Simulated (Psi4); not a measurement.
# AlNH3O (SMILES [NH2][Al][OH]) at U-wB97X-D/6-311+G(d,p) (sweep point 7)

Aim: the vertical ionisation energy of AlNH3O at U-wB97X-D/6-311+G** (sweep point 7), from 2 runs. 

Program for the calculation: Psi4 1.11.

## 1. Starting point

AlNH3O has 6 atoms, charge 0, and is taken as a doublet. As SMILES, `[NH2][Al][OH]`. Geometry: relaxed at PBE0-D4/def2-TZVP. This is one conformer, not always the lowest.

Bond lengths: N1–Al2 1.769 Å, Al2–O3 1.705 Å, N1–H4 1.009 Å, N1–H5 1.006 Å, O3–H6 0.956 Å. Angles: N1–Al2–O3 116.1°, Al2–N1–H4 124.1°, Al2–N1–H5 125.0°, Al2–O3–H6 122.8°, H4–N1–H5 110.9°.

## 2. A single-point energy at U-wB97X-D/6-311+G(d,p) (sweep point 7)

Input file input.dat:

```
memory 1600 MB

molecule {
  0 2
  N     -1.74591797     0.45391222    -1.43770364
  Al     1.12476499     1.13629232     0.13360364
  O      2.25652197    -1.16879561     2.08096641
  H     -2.71043418    -1.17843321    -1.24192801
  H     -2.63560103     1.62818803    -2.63956945
  H      3.79022369    -0.99229519     3.01751468
  units au
  symmetry c1
}

set basis 6-311+G**
set reference uks
set puream true
set scf_type pk
set dft_radial_points 99
set dft_spherical_points 590
set maxiter 150

e, wfn = energy('wb97x-d', return_wfn=True)
```

Run with:

```bash
$ psi4 -n 1 input.dat output.dat
```

output.dat:

```text
[...]
  Running in c1 symmetry.
[...]
  Nuclear repulsion =   93.731213377113235
[...]
  Multiplicity = 2
[...]
  Nalpha       = 16
  Nbeta        = 15
[...]
    Number of basis functions: 92
[...]
   @UKS iter   1:  -373.78897801125350   -5.09832e-01   1.19680e-02 DIIS/ADIIS
[...]
   @UKS iter   9:  -374.25702896304750   -2.07837e-07   8.50125e-07 DIIS
[...]
   @S^2 Observed:                7.513841170E-01
[...]
    Orbital Energies [Eh]
    ---------------------
    Alpha Occupied:
       1A    -56.167671     2A    -19.230318     3A    -14.399979
       4A     -4.243131     5A     -2.784174     6A     -2.783160
       7A     -2.779432     8A     -1.076567     9A     -0.925149
      10A     -0.594235    11A     -0.562653    12A     -0.501898
      13A     -0.442749    14A     -0.412580    15A     -0.344199
      16A     -0.275623
    Alpha Virtual:
      17A      0.037697    18A      0.045877    19A      0.058437
      20A      0.066908    21A      0.087919    22A      0.121118
      23A      0.146942    24A      0.158038    25A      0.179742
[...]
  @UKS Final Energy:  -374.25702896304750
   => Energetics <=
    Nuclear Repulsion Energy =             93.7312133771132352
    One-Electron Energy =                -704.0969141299708554
    Two-Electron Energy =                 261.2242484296315865
    DFT Exchange-Correlation Energy =     -25.1147460416334845
    Empirical Dispersion Energy =          -0.0008305981879761
    VV10 Nonlocal Energy =                  0.0000000000000000
    Total Energy =                       -374.2570289630475031
[...]
 Multipole Moments:
 ------------------------------------------------------------------------------------
     Multipole            Electronic (a.u.)      Nuclear  (a.u.)        Total (a.u.)
 ------------------------------------------------------------------------------------
 L = 1.  Multiply by 2.5417464519 to convert [e a0] to [Debye]
 Dipole X            :          2.1061685           -1.9880953            0.1180732
 Dipole Y            :          1.5163033           -1.1262401            0.3900632
 Dipole Z            :          0.6289175           -0.7510462           -0.1221287
 Magnitude           :                                                    0.4254480
[...]
```

Wall time 17 s (1 thread of Intel Xeon Platinum 8488C (Sapphire Rapids), shared host); peak memory 0.78 GiB.

## 3. The singlet cation, same level

Input file calc.dat:

```
memory 1600 MB

molecule {
  1 1
  N     -1.74591797     0.45391222    -1.43770364
  Al     1.12476499     1.13629232     0.13360364
  O      2.25652197    -1.16879561     2.08096641
  H     -2.71043418    -1.17843321    -1.24192801
  H     -2.63560103     1.62818803    -2.63956945
  H      3.79022369    -0.99229519     3.01751468
  units au
  symmetry c1
}

set {
  basis 6-311+G**
  reference rks
  puream true
  scf_type pk
  dft_radial_points 99
  dft_spherical_points 590
}

energy('wb97x-d')
```

Run with:

```bash
$ psi4 -n 1 calc.dat calc.out
```

calc.out:

```text
[...]
  Running in c1 symmetry.
[...]
  Nuclear repulsion =   93.731213377113235
[...]
  Multiplicity = 1
[...]
  Nalpha       = 15
  Nbeta        = 15
[...]
    Number of basis functions: 92
[...]
   @RKS iter   1:  -373.53593141935704   -2.56786e-01   1.13385e-02 ADIIS/DIIS
[...]
   @RKS iter   9:  -373.96288041271782   -1.35088e-07   7.75192e-07 DIIS
[...]
    Orbital Energies [Eh]
    ---------------------
    Doubly Occupied:
       1A    -56.483852     2A    -19.473385     3A    -14.623844
       4A     -4.554686     5A     -3.095757     6A     -3.094645
       7A     -3.088284     8A     -1.307159     9A     -1.136741
      10A     -0.821422    11A     -0.771021    12A     -0.721485
      13A     -0.664223    14A     -0.639696    15A     -0.557621
[...]
  @RKS Final Energy:  -373.96288041271782
   => Energetics <=
    Nuclear Repulsion Energy =             93.7312133771132352
    One-Electron Energy =                -696.2162862367566731
    Two-Electron Energy =                 253.5003150163375949
    DFT Exchange-Correlation Energy =     -24.9772919712240054
    Empirical Dispersion Energy =          -0.0008305981879761
    VV10 Nonlocal Energy =                  0.0000000000000000
    Total Energy =                       -373.9628804127178228
[...]
 Multipole Moments:
 ------------------------------------------------------------------------------------
     Multipole            Electronic (a.u.)      Nuclear  (a.u.)        Total (a.u.)
 ------------------------------------------------------------------------------------
 L = 1.  Multiply by 2.5417464519 to convert [e a0] to [Debye]
 Dipole X            :          2.8095498           -1.9880953            0.8214545
 Dipole Y            :          2.8797003           -1.1262401            1.7534603
 Dipole Z            :          0.3968670           -0.7510462           -0.3541792
 Magnitude           :                                                    1.9684647
[...]
```

It took 14 s on 1 thread of Intel Xeon Platinum 8488C (Sapphire Rapids), shared host; peak memory 0.77 GiB.

## 4. Outcome

At U-wB97X-D/6-311+G** (sweep point 7):

| quantity | value |
| --- | --- |
| doublet AlNH3O: total energy | -374.25703 Eh |
| doublet AlNH3O: dipole moment | 1.08 D |
| doublet AlNH3O: HOMO energy (highest over α and β) | -7.50 eV |
| doublet AlNH3O: LUMO energy (lowest over α and β) | -1.23 eV |
| doublet AlNH3O: dispersion energy | -2.18 kJ/mol |
| doublet AlNH3O: ⟨S²⟩ | 0.751 |
| singlet cation: total energy | -373.96288 Eh |
| singlet cation: HOMO energy | -15.17 eV |
| singlet cation: LUMO energy | -8.19 eV |
| singlet cation: HOMO–LUMO gap | 6.98 eV |
| singlet cation: dispersion energy | -2.18 kJ/mol |
| vertical ionisation energy (to the singlet cation) | 8.004 eV |

**Reading.** Removing an electron at fixed nuclei costs 8.00 eV (185 kcal/mol). Only the singlet of the ionised species was computed; a triplet could lie lower.
